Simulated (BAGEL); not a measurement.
# NH2 (SMILES [NH2]): UHF/3-21G (density fitting with qzvpp-jkfit)

What is the vertical doublet–quartet gap of NH2 at UHF/3-21G (density fitting with qzvpp-jkfit)? 

Program for the calculation: BAGEL 1.2.2.

1 further run of the same task is left out (set aside as unsound or not needed).

**1. The structure to begin with**

NH2 has 3 atoms, charge 0, and is taken as a doublet. SMILES: `[NH2]`. The shape is that of a GFN2-xTB optimisation.

Bond lengths: N1–H2 1.014 Å, N1–H3 1.014 Å. Angles: H2–N1–H3 110.0°.

**2. The energy at UHF/3-21G (density fitting with qzvpp-jkfit)**

Input file hf.json:

```json
{ "bagel" : [

{
  "title" : "molecule",
  "basis" : "3-21g",
  "df_basis" : "qzvpp-jkfit",
  "angstrom" : "true",
  "geometry" : [
    { "atom" : "N", "xyz" : [    0.307180,   -0.182210,    0.151440 ] },
    { "atom" : "H", "xyz" : [    0.155580,    0.820260,    0.174790 ] },
    { "atom" : "H", "xyz" : [   -0.462760,   -0.638040,   -0.326220 ] }
  ]
},
{
  "title" : "uhf",
  "charge" : 0,
  "nopen" : 1
},
{
  "title" : "print",
  "file" : "orbitals.molden",
  "orbitals" : "true"
}

]}
```

On the command line:

```sh
$ BAGEL_NUM_THREADS=1 BAGEL hf.json > hf.out
```

The program printed:

```text
* using 1 threads per process

  ===============================================================
  ===============================================================

  *** Geometry ***

  { "atom" : "N", "xyz" : [      0.580486,     -0.344327,      0.286180 ] },
  { "atom" : "H", "xyz" : [      0.294004,      1.550067,      0.330305 ] },
  { "atom" : "H", "xyz" : [     -0.874490,     -1.205721,     -0.616466 ] },

  Number of auxiliary basis functions:      113

  Since a DF basis is specified, we compute 2- and 3-index integrals:
    o Being stored without compression. Storage requirement is 0.000 GB

  Number of basis functions:       13
  Number of electrons      :        9

    * METHOD: MOLECULE                             0.01

  *** Open-shell HF ***

  === Nuclear Repulsion ===
     7.6232486403

      * DIIS with orbital gradients will be used.

  === UHF iteration (3-21g) ===
      0        -55.21397356          0.08954910           0.00
      1        -55.24149192          0.02325762           0.00
      2        -55.24420442          0.01018566           0.00
      3        -55.24462345          0.00149801           0.00
      4        -55.24474511          0.00028800           0.00
      5        -55.24477696          0.00002264           0.00
      6        -55.24478331          0.00001168           0.00
      7        -55.24478549          0.00000708           0.00
      8        -55.24478629          0.00000109           0.00
      9        -55.24478630          0.00000017           0.00
     10        -55.24478630          0.00000003           0.00
     11        -55.24478630          0.00000001           0.00
    * SCF iteration converged.

    * S^2 (UHF) is 0.7562

    * Permanent dipole moment:
           (    0.695838,    -0.412875,     0.343028) a.u.

    * METHOD: UHF                                  0.03

    * METHOD: PRINT                                0.00

  ===============================================================
```

Run time: 0.2 s. Hardware: 1 thread of Arm Neoverse V2, shared host.

**3. The quartet**

Input file input.json:

```json
{ "bagel" : [

{
  "title" : "molecule",
  "basis" : "3-21g",
  "df_basis" : "qzvpp-jkfit",
  "angstrom" : true,
  "geometry" : [
    { "atom" : "N", "xyz" : [    0.307180,   -0.182210,    0.151440 ] },
    { "atom" : "H", "xyz" : [    0.155580,    0.820260,    0.174790 ] },
    { "atom" : "H", "xyz" : [   -0.462760,   -0.638040,   -0.326220 ] }
  ]
},
{ "title" : "uhf", "nopen" : 3 },
{ "title" : "print", "file" : "orbitals.molden", "orbitals" : true }

]}
```

On the command line:

```sh
$ BAGEL_NUM_THREADS=1 BAGEL input.json > input.out
```

The program printed:

```text
* using 1 threads per process

  ===============================================================
  ===============================================================

  *** Geometry ***

  { "atom" : "N", "xyz" : [      0.580486,     -0.344327,      0.286180 ] },
  { "atom" : "H", "xyz" : [      0.294004,      1.550067,      0.330305 ] },
  { "atom" : "H", "xyz" : [     -0.874490,     -1.205721,     -0.616466 ] },

  Number of auxiliary basis functions:      113

  Since a DF basis is specified, we compute 2- and 3-index integrals:
    o Being stored without compression. Storage requirement is 0.000 GB

  Number of basis functions:       13
  Number of electrons      :        9

    * METHOD: MOLECULE                             0.01

  *** Open-shell HF ***

  === Nuclear Repulsion ===
     7.6232486403

      * DIIS with orbital gradients will be used.

  === UHF iteration (3-21g) ===
      0        -54.94728963          0.03686838           0.00
      1        -54.96030217          0.01368684           0.00
      2        -54.96156258          0.00442156           0.00
      3        -54.96180166          0.00184029           0.00
      4        -54.96184166          0.00036751           0.00
      5        -54.96184808          0.00009238           0.00
      6        -54.96184912          0.00001814           0.00
      7        -54.96184916          0.00000665           0.00
      8        -54.96184917          0.00000318           0.00
      9        -54.96184917          0.00000272           0.00
     10        -54.96184917          0.00000126           0.00
     11        -54.96184917          0.00000037           0.00
     12        -54.96184917          0.00000007           0.00
     13        -54.96184917          0.00000003           0.00
     14        -54.96184917          0.00000001           0.00
     15        -54.96184917          0.00000001           0.00
    * SCF iteration converged.

    * S^2 (UHF) is 3.7526

    * Permanent dipole moment:
           (   -0.357686,     0.208698,    -0.176709) a.u.

    * METHOD: UHF                                  0.03

    * METHOD: PRINT                                0.00

  ===============================================================
```

Wall time 0.2 s (1 thread of Arm Neoverse V2, shared host).

**4. Summary of results**

Level: UHF/3-21G (density fitting with qzvpp-jkfit).

| quantity | value |
| --- | --- |
| doublet: total energy | -55.24479 Eh |
| doublet: dipole moment | 2.23 D |
| doublet: ⟨S²⟩ | 0.756 |
| quartet: total energy | -54.96185 Eh |
| quartet: dipole moment | 1.14 D |
| quartet: ⟨S²⟩ | 3.753 |
| vertical energy of the quartet above the doublet | 7.699 eV |

In words: At this shape the quartet lies 7.70 eV (743 kJ/mol) above the doublet.
